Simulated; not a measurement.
The input, for the program:

```yaml
crystal:
  periodic: [false, false, false]
  atoms:
    - {symbol: Al, position_ang: [0.000000, 0.000000, 0.000000]}
    - {symbol: N, position_ang: [0.000000, 0.000000, 1.668087]}
basis:
  gaussian: {orbitals: STO-3G}
magnetization: {spin_polarized: false, initial_magnetization: 2}
hamiltonian: {pseudopotentials: {relativity: scalar}}
correlation: {active_space: {window: {electrons: 8, orbitals: 8}, states: [{multiplicity: 3, weights: [1, 1, 1, 1]}], fixed_orbitals: true}}
```

```sh
$ dft run in.yaml --threads 1 --pin off --events-out ev --progress --plain --max-ram 2393MiB
```

The program prints:

```
224 factors; integrals over basis functions are off by at most 3.4e-8 eV
mean field evaluation 1: about -7968.5982 eV, gradient 2.0e1 eV
mean field evaluation 2: about -7968.6097 eV, gradient 2.0e1 eV
mean field evaluation 4: about -7971.7872 eV, gradient 4.3e0 eV
mean field evaluation 8: about -7972.4904 eV, gradient 1.1e-1 eV
mean field evaluation 16: about -7972.7383 eV, gradient 1.9e0 eV
mean field evaluation 32: about -7968.1145 eV, gradient 2.1e1 eV
mean field evaluation 64: about -7972.7603 eV, gradient 6.4e-1 eV
mean field evaluation 96: about -7972.4905 eV, gradient 1.3e-5 eV
mean field evaluation 128: about -7972.4905 eV, gradient 9.2e-3 eV
mean field -7972.78586411 eV, -292.9944763575 hartree, gradient 1.2e-6 eV, S^2 2.000000; 12 other end points of the search recorded, 0 dependent functions left out
reference -7972.78586411 eV, -292.9944763575 hartree; 11, 9 occupied and 3, 5 virtual orbitals, 224 factors
state -7974.51880347 eV, -293.0581607047 hartree
state -7974.51880347 eV, -293.0581607046 hartree
state -7974.12588536 eV, -293.0437212304 hartree
state -7971.79120430 eV, -292.9579232840 hartree
Total energy: -7973.73867415 eV, -293.0294914809 hartree
Relativity: scalar
```

Ran on 1 thread of Arm Neoverse V2, shared host: 0.57 s wall, 0.07 GiB peak host memory.
